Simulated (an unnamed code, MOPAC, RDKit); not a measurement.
Molecule: cyclobutene, C4H6, net charge 0, singlet state. SMILES: C1=CCC1

Atoms: C1, C2, C3, C4, H5, H6, H7, H8, H9, H10. Bonds: C1-C2, C1-C3, C1-H5, C2-C4, C2-H6, C3-C4, C3-H7, C3-H8, C4-H9, C4-H10.

Bond lengths (Å) and angles (degrees) optimised at UFF with RDKit; AM1 with MOPAC; MNDO with MOPAC; PBE/6-31G* with the unnamed code, each started from the B3LYP-D3(BJ)/def2-TZVP structure (unnamed code) of the last column. A row stands for all coordinates that are equal there; 8 of 12 kinds are shown. 6-31G* holds six Cartesian d functions. No wavenumbers were computed at UFF, MNDO, PBE/6-31G*, so these may be saddle points.

```json
[
 {"coordinate": "C1-C2", "UFF": "1.393", "AM1": "1.354", "MNDO": "1.355", "PBE/6-31G*": "1.351", "B3LYP-D3(BJ)/def2-TZVP": "1.335"},
 {"coordinate": "C1-C3", "UFF": "1.493", "AM1": "1.522", "MNDO": "1.524", "PBE/6-31G*": "1.519", "B3LYP-D3(BJ)/def2-TZVP": "1.515"},
 {"coordinate": "C1-H5", "UFF": "1.085", "AM1": "1.080", "MNDO": "1.074", "PBE/6-31G*": "1.096", "B3LYP-D3(BJ)/def2-TZVP": "1.082"},
 {"coordinate": "C3-C4", "UFF": "1.431", "AM1": "1.567", "MNDO": "1.568", "PBE/6-31G*": "1.573", "B3LYP-D3(BJ)/def2-TZVP": "1.569"},
 {"coordinate": "C3-H7", "UFF": "1.112", "AM1": "1.109", "MNDO": "1.104", "PBE/6-31G*": "1.105", "B3LYP-D3(BJ)/def2-TZVP": "1.092"},
 {"coordinate": "C2-C1-C3", "UFF": "90.7", "AM1": "94.0", "MNDO": "94.0", "PBE/6-31G*": "94.2", "B3LYP-D3(BJ)/def2-TZVP": "94.4"},
 {"coordinate": "C1-C3-C4", "UFF": "89.3", "AM1": "86.0", "MNDO": "86.0", "PBE/6-31G*": "85.8", "B3LYP-D3(BJ)/def2-TZVP": "85.6"},
 {"coordinate": "C2-C1-H5", "UFF": "134.7", "AM1": "136.3", "MNDO": "135.9", "PBE/6-31G*": "133.8", "B3LYP-D3(BJ)/def2-TZVP": "133.4"}
]
```

Mean signed difference of all 10 bond lengths from B3LYP-D3(BJ)/def2-TZVP: UFF -0.004 Å, AM1 0.009 Å, MNDO 0.007 Å, PBE/6-31G* 0.011 Å.
